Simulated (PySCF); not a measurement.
## Identify the compound

An unknown has the formula C5HN. Its calculated NMR data are:

¹H NMR (400 MHz, computed): δ 1.49 (s, 1H).

¹³C{¹H} NMR (computed): δ 111.9, 73.0, 71.6, 69.4, 52.8.

[PySCF: B97-2/pcSseg-2 with gauge-including orbitals; geometry: PBE0-D3(BJ)/def2-TZVP; relativity neglected; one conformer; in vacuum]

Referencing at the same level of theory: ¹H (σ = 31.64 ppm), ¹³C (σ = 185.38 ppm) vs TMS.

Problem. Deduce the structure.

Solution. 
1. The formula gives 6 degrees of unsaturation (no ring in the answer).
2. 5 carbon signals for 5 carbons: no two carbons are equivalent.
3. Carbon types of the structure: 4 × C, 1 × CH, which accounts for all hydrogens.
4. δC 111.9: nitrile carbon; typical of a nitrile.
5. δC 73.0: terminal alkyne carbon; sp carbons lie upfield of alkene carbons because the cylindrical π system leaves one tensor component strongly shielded.
6. δC 71.6, 69.4, 52.8: alkyne carbon; sp carbons lie upfield of alkene carbons because the cylindrical π system leaves one tensor component strongly shielded.
7. δH 1.49: hydrogen on a terminal alkyne carbon; it lies on the axis of the triple bond, in its shielding cone.

Structure: SMILES C#CC#CC#N.

This is the structure that produced the data.

Shifts are as computed. Against solution values, carbons near 30 ppm lie about +3 ppm off and those near 130 ppm about +7 ppm. Of 1211 compounds with measured shifts, 218 miss one by over three times the rms of a fit or turn the order of signals round; such compounds aren't used in these exercises.

Cost: the B97-2/pcSseg-2 NMR shielding run behind this (7 atoms in its input) needed 12 s on one thread of Intel Xeon 6975P-C, with a peak memory of 0.8 GiB. The host was shared, so the time is rough.
